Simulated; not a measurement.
Input (PBE0/6-31G*):

Input:
```yaml
crystal:
  periodic: [false, false, false]
  atoms:
    - {symbol: C, position_ang: [-0.30533261, -1.70728978, 0.02202826]}
    - {symbol: C, position_ang: [0.49586612, -0.60667486, -0.00020802]}
    - {symbol: C, position_ang: [-0.03560035, 0.72219420, -0.00712747]}
    - {symbol: H, position_ang: [0.36628103, -2.59455723, 0.02243663]}
    - {symbol: H, position_ang: [1.59772456, -0.59297275, -0.01500254]}
    - {symbol: N, position_ang: [-0.41337207, 1.81973609, -0.01365582]}
basis:
  gaussian:
    orbitals: 6-31G*
hamiltonian:
  xc: {name: PBE0}
total_charge: -1
```

Output:

```
Functional definition: PBE0
integrals: 0.02 GiB planned
787 factors; their error is unknown
mean field: 0.16 GiB planned
mean field evaluation 1: about -4622.2062 eV, gradient 3.6e1 eV
mean field evaluation 2: about -4616.0664 eV, gradient 6.5e1 eV
mean field evaluation 4: about -4625.2021 eV, gradient 4.7e0 eV
mean field evaluation 8: about -4625.2528 eV, gradient 6.1e-2 eV
mean field evaluation 16: about -4625.2434 eV, gradient 2.2e-5 eV
mean field -4625.24336263 eV, -169.9745584740 hartree, gradient 2.2e-5 eV, S^2 0.000000; 0 other end points of the search recorded, 0 dependent functions left out
reference -4625.24337987 eV, -169.9745591077 hartree; 14, 14 occupied and 50, 50 virtual orbitals, 787 factors
Total energy: -4625.24337987 eV, -169.9745591077 hartree
```
